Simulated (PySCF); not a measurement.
Delta-SCF ions had no search for a lower state. Excitations are Tamm–Dancoff values on a coarser integration grid. The basis has no diffuse functions, so Rydberg states are missing or too high.

Z-matrix (Å, degrees):
```
C
H 1 1.0912
C 1 1.5103 2 110.22
H 3 1.0902 1 111.29 2 56.53
H 3 1.0920 4 108.47 1 -121.87
H 3 1.0939 4 108.52 5 -117.53
C 1 1.5103 2 110.22 3 -125.77
H 7 1.0902 1 111.29 2 -56.53
H 7 1.0920 8 108.47 1 121.87
H 7 1.0939 8 108.52 9 117.53
Cl 1 1.8037 2 104.24 3 117.11
```
Charge 0, spin multiplicity 1.

Task: Estimate the S1–T1 gap (TDA), HOMO, T1 excitation (TDA), vertical ionisation energy (Delta-SCF), S1 excitation (TDA), total energy, S1 oscillator strength and LUMO that PySCF with PBE-D3(BJ)/def2-TZVP // PBE0-D3(BJ)/def2-TZVP returns for this input.

Result: 
```yaml
S1–T1 gap (TDA): 0.71 eV
HOMO: -6.84 eV
T1 excitation (TDA): 6.32 eV
vertical ionisation energy (Delta-SCF): 10.39 eV
S1 excitation (TDA): 7.03 eV
total_energy: -578.4458 Ha
S1 oscillator strength: 0.001
LUMO: -0.16 eV
```
